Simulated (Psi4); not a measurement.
**SiO (SMILES O=[Si]) at wB97M-V/def2-TZVPPD**

What is the vertical singlet–triplet gap of SiO at wB97M-V/def2-TZVPPD? 

The results are computed with Psi4 1.11.

1 further run of the same task is left out (it didn't finish).

## Step 1: The molecule

The species is SiO (2 atoms), meant as a singlet with charge 0. As SMILES, `O=[Si]`. The coordinates come from a PBE0-D4/def2-TZVP relaxation.

Bond lengths: O1–Si2 1.509 Å.

## Step 2: The energy at wB97M-V/def2-TZVPPD

Contents of job.dat:

```
memory 1.6 GB

molecule m {
  0 1
  O     -0.640700     0.231500    -0.324000
  Si     0.640700    -0.231500     0.324000
  symmetry c1
  no_reorient
  no_com
}

set globals {
  basis                def2-TZVPPD
  reference            rks
  puream               true
  e_convergence        1e-09
  d_convergence        1e-08
  scf_type             pk
  dft_radial_points    99
  dft_spherical_points 590
}

energy("wb97m-v")
```

Command:

```bash
$ psi4 -i job.dat -o job.out -n 1
```

job.out:

```text
Psi4 1.11 release

   => Loading Basis Set <=

    Name: DEF2-TZVPPD
    Role: ORBITAL
    Keyword: BASIS

         ---------------------------------------------------------
                                   SCF
                              RKS Reference
                        1 Threads,   1525 MiB Core
         ---------------------------------------------------------

  ==> Geometry <==

    Molecular point group: c1
    Full point group: C_inf_v

    Geometry (in Angstrom), charge = 0, multiplicity = 1:

       Center              X                  Y                   Z               Mass
    ------------   -----------------  -----------------  -----------------  -----------------
         O           -0.640700000000     0.231500000000    -0.324000000000    15.994914619570
         SI           0.640700000000    -0.231500000000     0.324000000000    27.976926534650

  Running in c1 symmetry.

  Rotational constants: A = ************  B =      0.67369  C =      0.67369 [cm^-1]
  Rotational constants: A = ************  B =  20196.72127  C =  20196.72127 [MHz]
  Nuclear repulsion =   39.283332351226669

  Charge       = 0
  Multiplicity = 1
  Electrons    = 22
  Nalpha       = 11
  Nbeta        = 11

  ==> Algorithm <==

  SCF Algorithm Type is PK.
  DIIS enabled.
  MOM disabled.
  Fractional occupation disabled.
  Guess Type is SAD.
  Energy threshold   = 1.00e-09
  Density threshold  = 1.00e-08
  Integral threshold = 1.00e-12

  ==> Primary Basis <==

  Basis Set: DEF2-TZVPPD
    Blend: DEF2-TZVPPD
    Number of shells: 30
    Number of basis functions: 88
    Number of Cartesian functions: 101
    Spherical Harmonics?: true
    Max angular momentum: 3

  ==> DFT Potential <==

   => LibXC <=

    Version 7.1.2

   => Composite Functional: WB97M-V <=

    wB97M-V Hyb-GGA Exchange-Correlation Functional

    Deriv               =              1
    GGA                 =           TRUE
    Meta                =           TRUE

    Exchange Hybrid     =           TRUE
    MP2 Hybrid          =          FALSE

   => Exchange-Correlation Functionals <=

    1.0000   wB97M-V exchange-correlation functional

   => Exact (HF) Exchange <=

    0.8500            HF,LR [omega = 0.3000]
    0.1500               HF

   => LibXC Density Thresholds  <==

    XC_HYB_MGGA_XC_WB97M_V:  1.00E-13

   => VV10 Non-Local Parameters <=

    VV10 B              =     6.0000E+00
    VV10 C              =     1.0000E-02

   => Molecular Quadrature <=

    Radial Scheme          =       TREUTLER
    Pruning Scheme         =           NONE
    Nuclear Scheme         =       TREUTLER

    Blocking Scheme        =         OCTREE
    BS radius alpha        =              1
    Pruning alpha          =              1
    Radial Points          =             99
    Spherical Points       =            590
    Total Points           =         113630
    Total Blocks           =            932
    Max Points             =            256
    Max Functions          =             87
    Weights Tolerance      =       1.00E-15

  ==> Integral Setup <==

  Using in-core PK algorithm.
   Calculation information:
      Number of atoms:                   2
      Number of AO shells:              30
      Number of primitives:             52
      Number of atomic orbitals:       101
      Number of basis functions:        88

      Integral cutoff                 1.00e-12
      Number of threads:                 1

  Performing in-core PK
  Using 23008458 doubles for integral storage.
  We computed 106460 shell quartets total.
  Whereas there are 108345 unique shell quartets.

  Computing range-separated integrals for PK
  We computed 106460 wK shell quartets total.
  Whereas there are 108345 wK unique shell quartets.

  ==> DiskJK: Disk-Based J/K Matrices <==

    J tasked:                  Yes
    K tasked:                  Yes
    wK tasked:                 Yes
    Omega:               3.000E-01
    Memory [MiB]:              501
    Schwarz Cutoff:          1E-12

  Cached 100.0% of DFT collocation blocks in 0.628 [GiB].

  Minimum eigenvalue in the overlap matrix is 5.3048614697E-04.
  Reciprocal condition number of the overlap matrix is 1.0148901106E-04.
    Using symmetric orthogonalization.

  ==> Pre-Iterations <==

  SCF Guess: Superposition of Atomic Densities via on-the-fly atomic UHF (no occupation information).

   -------------------------
    Irrep   Nso     Nmo
   -------------------------
     A         88      88
   -------------------------
    Total      88      88
   -------------------------

  ==> Iterations <==

                        Total Energy        Delta E     RMS |[F,P]|

   @RKS iter SAD:  -363.91695723326922   -3.63917e+02   0.00000e+00
   @RKS iter   1:  -364.50586439011198   -5.88907e-01   8.89269e-03 ADIIS/DIIS
   @RKS iter   2:  -363.76759130055063    7.38273e-01   1.70560e-02 ADIIS/DIIS
   @RKS iter   3:  -364.73629763450731   -9.68706e-01   8.27010e-04 ADIIS/DIIS
   @RKS iter   4:  -364.73753978015804   -1.24215e-03   2.64128e-04 ADIIS/DIIS
   @RKS iter   5:  -364.73767884020504   -1.39060e-04   8.57660e-05 DIIS
   @RKS iter   6:  -364.73770273711636   -2.38969e-05   1.27673e-05 DIIS
   @RKS iter   7:  -364.73770342101398   -6.83898e-07   9.56590e-07 DIIS
   @RKS iter   8:  -364.73770343094134   -9.92736e-09   1.95990e-07 DIIS
   @RKS iter   9:  -364.73770343123982   -2.98485e-10   4.24157e-08 DIIS
   @RKS iter  10:  -364.73770343126455   -2.47269e-11   2.10597e-08 DIIS
   @RKS iter  11:  -364.73770343126660   -2.04636e-12   5.00251e-09 DIIS
  Energy and wave function converged.

  ==> Post-Iterations <==

   Electrons on quadrature grid:
      Ntotal   =   21.9999999824 ; deviation = -1.760e-08

    Orbital Energies [Eh]
    ---------------------

    Doubly Occupied:

       1A    -66.438380     2A    -19.315656     3A     -5.472332
       4A     -3.787264     5A     -3.787264     6A     -3.781130
       7A     -1.066526     8A     -0.544146     9A     -0.435457
      10A     -0.435457    11A     -0.406792

    Virtual:

      12A     -0.001831    13A     -0.001831    14A      0.042440
      15A      0.065293    16A      0.113718    17A      0.118743
      18A      0.118743    19A      0.121247    20A      0.121247
      21A      0.160348    22A      0.160348    23A      0.205430
      24A      0.286480    25A      0.322730    26A      0.322730
      27A      0.338004    28A      0.367578    29A      0.367578
      30A      0.437208    31A      0.453979    32A      0.453979
      33A      0.506091    34A      0.506092    35A      0.594283
      36A      0.594283    37A      0.675875    38A      0.703058
      39A      0.817889    40A      0.817889    41A      0.892781
      42A      1.015812    43A      1.058436    44A      1.058436
      45A      1.066931    46A      1.066931    47A      1.077605
      48A      1.077605    49A      1.165572    50A      1.165574
      51A      1.195301    52A      1.258838    53A      1.258838
      54A      1.490067    55A      1.537995    56A      1.537995
      57A      1.650803    58A      1.874031    59A      1.874038
      60A      2.203435    61A      2.203435    62A      2.400082
      63A      2.920379    64A      2.920379    65A      3.147207
      66A      3.857265    67A      4.439624    68A      4.439625
      69A      4.516009    70A      4.516009    71A      4.672961
      72A      5.264763    73A      5.264763    74A      5.332911
      75A      5.332932    76A      5.467697    77A      5.467697
      78A      5.571250    79A      6.270621    80A      6.270621
      81A      6.524295    82A      6.524330    83A      6.719848
      84A      6.780996    85A      6.780996    86A      7.062037
      87A     11.402259    88A     44.076095

    Final Occupation by Irrep:
              A
    DOCC [    11 ]
    NA   [    11 ]
    NB   [    11 ]

  @RKS Final Energy:  -364.73770343126660

   => Energetics <=

    Nuclear Repulsion Energy =             39.2833323512266688
    One-Electron Energy =                -583.1434701143580241
    Two-Electron Energy =                 201.2961310917894764
    DFT Exchange-Correlation Energy =     -22.2666758862726901
    Empirical Dispersion Energy =           0.0000000000000000
    VV10 Nonlocal Energy =                  0.0929791263479577
    Total Energy =                       -364.7377034312665955

Computation Completed

Properties will be evaluated at   0.000000,   0.000000,   0.000000 [a0]

Properties computed using the SCF density matrix

 Multipole Moments:

 ------------------------------------------------------------------------------------
     Multipole            Electronic (a.u.)      Nuclear  (a.u.)        Total (a.u.)
 ------------------------------------------------------------------------------------

 L = 1.  Multiply by 2.5417464519 to convert [e a0] to [Debye]
 Dipole X            :         -6.1478582            7.2644852            1.1166270
 Dipole Y            :          2.2213660           -2.6248296           -0.4034636
 Dipole Z            :         -3.1089528            3.6736276            0.5646748
 Magnitude           :                                                    1.3147229

 ------------------------------------------------------------------------------------

	total time  =         21 seconds =       0.35 minutes

    Psi4 run time: 0:00:20.97
```

Wall time 23 s (1 thread of AMD EPYC 7R43 (Zen 3), shared host); peak memory 1 GiB.

(Part 1 of 2 ends here.)
